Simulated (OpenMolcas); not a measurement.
# NH+ (SMILES [NH+]), step by step

Wanted: the energy (UHF/6-31G**), then a single-point energy (CASSCF(3,3)/6-31G**), then the energy (CASPT2(3,3)/6-31G**), then the energy (SC-NEVPT2(3,3)/6-31G**), then a single-point energy (MRCI(3,3)/6-31G**) of NH+. 

The results are computed with OpenMolcas 26.06.

2 further runs of the same task are left out: 2 set aside as unsound or not needed.

### Step 1. Starting point

The species is NH+ (2 atoms), meant as a doublet with charge +1. As SMILES, `[NH+]`. The shape is that of a GFN2-xTB optimisation.

Bond lengths: N1–H2 1.093 Å.

### Step 2. The energy at UHF/6-31G(d,p) (spherical functions) (run 1)

step1.input reads:

```
&gateway
  baslib=$CurrDir
  coord
  2
  angstrom
  N        0.000000       0.000000       0.000000
  H        0.000000       0.000000       1.092650
  basis=6-31Gss
  group=NoSym

&seward

&scf
  uhf
  charge=1
  spin=2
  scramble=0.25
  prorbitals=1 1
```

The basis set 6-31G** is read from a file made from the Basis Set Exchange's data (not shown).

On the command line:

```bash
export MOLCAS_MEM=1860
pymolcas step1.input > step1.log
```

Standard output, cut to the lines that bear on the results:

```text
--- Start Module: gateway ---
[...]
--- Stop Module: gateway /rc=_RC_ALL_IS_WELL_ ---
--- Start Module: seward ---
[...]
      Basis functions           19
--- Stop Module: seward /rc=_RC_ALL_IS_WELL_ ---
--- Start Module: scf ---
[...]
       Convergence after  17 Iterations
[...]
::    Total SCF energy                                -54.4970094022
[...]
      Total spin, S                                     0.7147446368
[...]
      Total electronic charge=    7.000000
      Total            charge=    1.000000
[...]
      Dipole Moment (debye):
      Origin of the operator (angstrom)=    0.0000    0.0000    0.0734
                   X= -3.4093E-02               Y=  6.8326E-02               Z=  2.1414E+00           Total=  2.1428E+00
      Center of Charge (angstrom)
[...]
--- Stop Module: scf /rc=_RC_ALL_IS_WELL_ ---
[...]
```

Wall time 1.9 s (1 thread of Arm Neoverse V1, shared host); peak memory 0.37 GiB.

### Step 3. The energy at CASSCF(3,3)/6-31G(d,p) (spherical functions) (run 2)

step2.inp reads:

```
* HN CASSCF

&GATEWAY
 BasLib
 $CurrDir
 Coord
 2
 angstrom
 N        0.000000       0.000000       0.000000
 H        0.000000       0.000000       1.092650
 Basis
 6-31Gss
 Group
 NoSym

&SEWARD

&RASSCF
 FileOrb
 $CurrDir/step1.UnaOrb
 Spin
 2
 Nactel
 3 0 0
 Inactive
 2
 Ras2
 3
 OrbListing
 Nothing
 OrbAppear
 Compact
```

The basis set 6-31G** is read from a file made from the Basis Set Exchange's data (not shown).

On the command line:

```bash
export MOLCAS_MEM=1860
pymolcas step2.inp > step2.log
```

Standard output, cut to the lines that bear on the results:

```text
--- Start Module: gateway ---
[...]
--- Stop Module: gateway /rc=_RC_ALL_IS_WELL_ ---
--- Start Module: seward ---
[...]
      Basis functions           19
--- Stop Module: seward /rc=_RC_ALL_IS_WELL_ ---
--- Start Module: rasscf ---
[...]
      Number of active orbitals                  3
[...]
      Spin quantum number                      0.5
[...]
      Active orbitals                            3
[...]
      Number of CSFs                             8
[...]
      Number of root(s) required                 1
[...]
      Convergence after 13 iterations
[...]
      printout of CI-coefficients larger than  0.05 for root  1
      energy=     -54.509072
      conf/sym  111     Coeff  Weight
             1  2u0  -0.98630 0.97280
             8  0u2  -0.16493 0.02720
      Natural orbitals and occupation numbers for root  1
      sym 1:   1.945595   1.000000   0.054405
      ************************************************************************************************************************
      *                                                    Final results                                                     *
[...]
::    RASSCF root number  1 Total energy:    -54.50907190
[...]
      Total electronic charge=    7.000000
      Total            charge=    1.000000
[...]
      Dipole Moment (debye):
      Origin of the operator (angstrom)=    0.0000    0.0000    0.0734
                   X= -1.6510E-06               Y=  3.3112E-06               Z=  2.1928E+00           Total=  2.1928E+00
      Center of Charge (angstrom)
[...]
--- Stop Module: rasscf /rc=_RC_ALL_IS_WELL_ ---
[...]
```

It took 1.8 s on 1 thread of Arm Neoverse V1, shared host; peak memory 0.37 GiB.

### Step 4. A single-point energy at CASPT2(3,3)/6-31G(d,p) (spherical functions) (run 3)

step3.inp reads:

```
&GATEWAY
 BasLib
 $CurrDir
 Coord
 2
 angstrom
 N        0.000000       0.000000       0.000000
 H        0.000000       0.000000       1.092650
 Basis
 6-31Gss
 Group
 NoSym

&SEWARD

&RASSCF
 FileOrb
 $CurrDir/step2.RasOrb
 Spin
 2
 Nactel
 3 0 0
 Inactive
 2
 Ras2
 3
 OrbListing
 Nothing
 OrbAppear
 Compact

&CASPT2
 Imaginary
 0.1
 Frozen
 1
```

The basis set 6-31G** is read from a file made from the Basis Set Exchange's data (not shown).

On the command line:

```bash
export MOLCAS_MEM=1860
pymolcas step3.inp > step3.log
```

Standard output, cut to the lines that bear on the results:

```text
--- Start Module: gateway ---
[...]
--- Stop Module: gateway /rc=_RC_ALL_IS_WELL_ ---
[...]
      Basis functions           19
[...]
--- Start Module: rasscf ---
[...]
      Number of active orbitals                  3
[...]
      Spin quantum number                      0.5
[...]
      Active orbitals                            3
[...]
      Number of CSFs                             8
[...]
      Number of root(s) required                 1
[...]
      Convergence after  4 iterations
[...]
      printout of CI-coefficients larger than  0.05 for root  1
      energy=     -54.509072
      conf/sym  111     Coeff  Weight
             1  2u0  -0.98630 0.97280
             8  0u2  -0.16493 0.02720
      Natural orbitals and occupation numbers for root  1
      sym 1:   1.945595   1.000000   0.054405
      ************************************************************************************************************************
      *                                                    Final results                                                     *
[...]
::    RASSCF root number  1 Total energy:    -54.50907190
[...]
      Total electronic charge=    7.000000
      Total            charge=    1.000000
[...]
      Dipole Moment (debye):
      Origin of the operator (angstrom)=    0.0000    0.0000    0.0734
                   X= -1.6658E-06               Y=  3.3390E-06               Z=  2.1928E+00           Total=  2.1928E+00
      Center of Charge (angstrom)
[...]
--- Stop Module: rasscf /rc=_RC_ALL_IS_WELL_ ---
--- Start Module: caspt2 ---
[...]
 ###    WARNING: User changed nr of frozen orbitals.                         ###
 ###############################################################################
[...]
      E2 (Variational):          -0.0773564805
      Total energy:             -54.5864283854
[...]
      Reference weight:           0.97758
[...]
::    CASPT2 Root  1     Total energy:    -54.58642839
[...]
--- Stop Module: caspt2 /rc=_RC_ALL_IS_WELL_ ---
[...]
```

Wall time 1.8 s (1 thread of Arm Neoverse V1, shared host); peak memory 0.37 GiB.

### Step 5. The energy at SC-NEVPT2(3,3)/6-31G(d,p) (spherical functions) (run 4)

step4.input reads:

```
&GATEWAY
  BasLib=$CurrDir
  Coord
  2
  angstrom
  N        0.000000       0.000000       0.000000
  H        0.000000       0.000000       1.092650
  Basis=6-31Gss
  Group=NoSym

&SEWARD

&RASSCF
  FileOrb=$CurrDir/step2.RasOrb
  Spin=2
  Nactel=3 0 0
  Inactive=2
  Ras2=3
  OrbListing=Nothing
  OrbAppear=Compact

&CASPT2
  SC-NEVPT2
  Frozen=1
```

The basis set 6-31G** is read from a file made from the Basis Set Exchange's data (not shown).

On the command line:

```bash
export MOLCAS_MEM=1860
pymolcas step4.input > step4.log
```

Standard output, cut to the lines that bear on the results:

```text
--- Start Module: gateway ---
[...]
--- Stop Module: gateway /rc=_RC_ALL_IS_WELL_ ---
[...]
      Basis functions           19
[...]
--- Start Module: rasscf ---
[...]
      Number of active orbitals                  3
[...]
      Spin quantum number                      0.5
[...]
      Active orbitals                            3
[...]
      Number of CSFs                             8
[...]
      Number of root(s) required                 1
[...]
      Convergence after  4 iterations
[...]
      printout of CI-coefficients larger than  0.05 for root  1
      energy=     -54.509072
      conf/sym  111     Coeff  Weight
             1  2u0  -0.98630 0.97280
             8  0u2  -0.16493 0.02720
      Natural orbitals and occupation numbers for root  1
      sym 1:   1.945595   1.000000   0.054405
      ************************************************************************************************************************
      *                                                    Final results                                                     *
[...]
::    RASSCF root number  1 Total energy:    -54.50907190
[...]
      Total electronic charge=    7.000000
      Total            charge=    1.000000
[...]
      Dipole Moment (debye):
      Origin of the operator (angstrom)=    0.0000    0.0000    0.0734
                   X= -1.6658E-06               Y=  3.3390E-06               Z=  2.1928E+00           Total=  2.1928E+00
      Center of Charge (angstrom)
[...]
--- Stop Module: rasscf /rc=_RC_ALL_IS_WELL_ ---
--- Start Module: caspt2 ---
[...]
 ###    WARNING: User changed nr of frozen orbitals.                         ###
 ###############################################################################
[...]
      E2 (Variational):          -0.0738252376
[...]
      E2 (Variational):          -0.0737792466
      Total energy:             -54.5828511516
[...]
      Reference weight:           0.97931
[...]
::    SC-NEVPT2 Root  1     Total energy:    -54.58285115
[...]
--- Stop Module: caspt2 /rc=_RC_ALL_IS_WELL_ ---
[...]
```

It took 1.7 s on 1 thread of Arm Neoverse V1, shared host; peak memory 0.37 GiB.

### Step 6. A single-point energy at MRCI(3,3)/6-31G(d,p) (spherical functions) (run 5)

step5.inp reads:

```
&gateway
  baslib=$CurrDir
  coord
  2
  angstrom
  N        0.000000       0.000000       0.000000
  H        0.000000       0.000000       1.092650
  basis=6-31Gss
  group=NoSym

&seward

&rasscf
  fileorb=$CurrDir/step2.RasOrb
  spin=2
  nactel=3 0 0
  inactive=2
  ras2=3
  orblisting=Nothing
  orbappear=Compact

&motra
  lumorb
  frozen=1

&guga
  electrons=5
  spin=2
  inactive=1
  active=3
  ciall=1

&mrci
  sdci
```

The basis set 6-31G** is read from a file made from the Basis Set Exchange's data (not shown).

On the command line:

```bash
export MOLCAS_MEM=1860
pymolcas step5.inp > step5.log
```

Standard output, cut to the lines that bear on the results:

```text
--- Start Module: gateway ---
[...]
--- Stop Module: gateway /rc=_RC_ALL_IS_WELL_ ---
[...]
      Basis functions           19
[...]
      Number of active orbitals                  3
[...]
      Spin quantum number                      0.5
[...]
      Active orbitals                            3
[...]
      Number of CSFs                             8
[...]
      Number of root(s) required                 1
[...]
      Convergence after  4 iterations
[...]
      printout of CI-coefficients larger than  0.05 for root  1
      energy=     -54.509072
      conf/sym  111     Coeff  Weight
             1  2u0  -0.98630 0.97280
             8  0u2  -0.16493 0.02720
      Natural orbitals and occupation numbers for root  1
      sym 1:   1.945595   1.000000   0.054405
      ************************************************************************************************************************
      *                                                    Final results                                                     *
[...]
::    RASSCF root number  1 Total energy:    -54.50907190
[...]
      Dipole Moment (debye):
      Origin of the operator (angstrom)=    0.0000    0.0000    0.0734
                   X= -1.6658E-06               Y=  3.3390E-06               Z=  2.1928E+00           Total=  2.1928E+00
      Center of Charge (angstrom)
[...]
      *** WARNING: Default frozen orbitals is overwritten by user input.
      *** Default values:   1
[...]
--- Start Module: guga ---
[...]
--- Stop Module: guga /rc=_RC_ALL_IS_WELL_ ---
--- Start Module: mrci ---
[...]
       (But an ACPF correction will be computed)
       USE THE DEFAULT ACPF G-VALUE GFAC=  0.40000000000000002
[...]
                      CI ENERGY:   -54.60225136
[...]
                ACPF CORRECTION:    -0.00200797
[...]
      Total electronic charge=    7.000000
      Total            charge=    1.000000
[...]
     ACPF CORRECTION:     -0.00200797
[...]
  CI State   1     Total energy:    -54.60225136     QDav:     -0.00339540     QACPF:     -0.00200797
[...]
--- Stop Module: mrci /rc=_RC_ALL_IS_WELL_ ---
[...]
```

It took 1.8 s on 1 thread of Arm Neoverse V1, shared host; peak memory 0.37 GiB.

### Step 7. What came out

| quantity | value |
| --- | --- |
| run 1, UHF/6-31G**: total energy | -54.49701 Eh |
| run 1, UHF/6-31G**: HOMO energy (highest over α and β) | -27.71 eV |
| run 1, UHF/6-31G**: LUMO energy (lowest over α and β) | -10.37 eV |
| run 1, UHF/6-31G**: ⟨S²⟩ | 1.226 |
| run 2, CASSCF(3,3)/6-31G**: total energy | -54.50907 Eh |
| run 3, CASPT2(3,3)/6-31G**: total energy | -54.58643 Eh |
| run 4, SC-NEVPT2(3,3)/6-31G**: total energy | -54.58285 Eh |
| run 5, MRCI(3,3)/6-31G**: total energy | -54.60225 Eh |

⟨S²⟩ (run 1, UHF/6-31G**) is 1.23 where a pure doublet has 0.75: the reference is spin-contaminated.
